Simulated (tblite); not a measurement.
Compound: C₄H₉N.
SMILES with atom numbers: `[CH3:1]/[CH:2]=[CH:3]/[CH2:4][NH2:5]` (hydrogens: H6, H7, H8 on C1; H9 on C2; H10 on C3; H11, H12 on C4; H13, H14 on N5)

Computed with GFN2-xTB (tblite), gas phase: Langevin dynamics at 600 K from the optimised GFN2-xTB geometry, time step 0.5 fs, friction 0.01 fs⁻¹, 2000 steps. The instantaneous temperature is 2·E(kin)/(3Nk) with all 3N coordinates.

| t (fs) | T (K) | E(pot) above start (eV) | C1–C2 (Å) | C2=C3 (Å) | C3–C4 (Å) | C4–N5 (Å) | C1–H6 (Å) | C2–C3–C4–N5 (°) |
| --- | --- | --- | --- | --- | --- | --- | --- | --- |
| 0 | 465 | 0.000 | 1.492 | 1.323 | 1.503 | 1.459 | 1.090 | -115 |
| 50 | 534 | 0.525 | 1.525 | 1.350 | 1.469 | 1.469 | 1.078 | -88 |
| 100 | 297 | 0.713 | 1.498 | 1.272 | 1.527 | 1.468 | 1.087 | -89 |
| 150 | 421 | 0.755 | 1.493 | 1.366 | 1.494 | 1.463 | 1.153 | -104 |
| 200 | 481 | 0.842 | 1.552 | 1.304 | 1.468 | 1.466 | 1.082 | -110 |
| 250 | 540 | 0.904 | 1.499 | 1.362 | 1.497 | 1.422 | 1.137 | -111 |
| 300 | 531 | 0.876 | 1.549 | 1.324 | 1.496 | 1.502 | 1.036 | -91 |
| 350 | 473 | 0.949 | 1.528 | 1.330 | 1.536 | 1.475 | 1.135 | -107 |
| 400 | 658 | 0.991 | 1.512 | 1.348 | 1.483 | 1.484 | 1.021 | -122 |
| 450 | 616 | 1.004 | 1.552 | 1.360 | 1.539 | 1.443 | 1.144 | -154 |
| 500 | 620 | 0.987 | 1.499 | 1.264 | 1.503 | 1.446 | 1.047 | -152 |
| 550 | 560 | 1.261 | 1.531 | 1.373 | 1.479 | 1.524 | 1.176 | -142 |
| 600 | 633 | 1.376 | 1.472 | 1.289 | 1.485 | 1.423 | 1.060 | -115 |
| 650 | 656 | 0.656 | 1.492 | 1.338 | 1.530 | 1.540 | 1.146 | -108 |
| 700 | 387 | 0.829 | 1.536 | 1.361 | 1.533 | 1.396 | 1.087 | -119 |
| 750 | 626 | 0.678 | 1.454 | 1.326 | 1.504 | 1.487 | 1.096 | -140 |
| 800 | 565 | 0.651 | 1.554 | 1.334 | 1.470 | 1.486 | 1.125 | -149 |
| 850 | 354 | 0.735 | 1.472 | 1.297 | 1.557 | 1.426 | 1.059 | -139 |
| 900 | 428 | 0.618 | 1.455 | 1.345 | 1.513 | 1.485 | 1.137 | -122 |
| 950 | 349 | 0.709 | 1.461 | 1.337 | 1.493 | 1.530 | 1.090 | -112 |
| 1000 | 420 | 0.600 | 1.514 | 1.322 | 1.557 | 1.400 | 1.070 | -107 |

Question: From 500 fs on, how do temperature and potential energy compare with equipartition?

Answer: The mean temperature of these 11 frames is 509 K against the target 600 K, and the mean potential energy 0.83 eV against 36 × kT/2 = 0.93 eV for 36 classical harmonic modes. For 14 atoms in a canonical ensemble the temperature itself scatters by T·√(2/(3N)) = 131 K; here its standard deviation is 116 K. The whole run lasts only 10 friction times of 100 fs, so these averages carry a wide statistical error.

Question: What are the kinetic and total energies of the listed frame with the highest potential energy?

Answer: The one at 600 fs, 1.376 eV above the start. Its kinetic energy is 3NkT/2 = 1.145 eV at 633 K, so the sum is 2.52 eV; over the listed frames the sum runs from 0.84 to 2.52 eV, since the thermostat adds and removes energy.

Question: How much do the listed bonds fluctuate from 500 fs on?

Answer: 
```tsv
bond	at the start (Å)	mean (Å)	standard deviation (Å)
C1–C2	1.492	1.495	0.034
C2=C3	1.323	1.326	0.030
C3–C4	1.503	1.511	0.028
C4–N5	1.459	1.468	0.050
C1–H6	1.090	1.099	0.040
```

The motion is classical and holds no zero-point motion.

What follows is the cost of the whole dynamics run. The run took 5.4 s on Arm Neoverse V2, one thread, no GPU, shared host with 96 logical CPUs at a one-minute load of 30, and the process peaked at 0.18 GiB of memory.
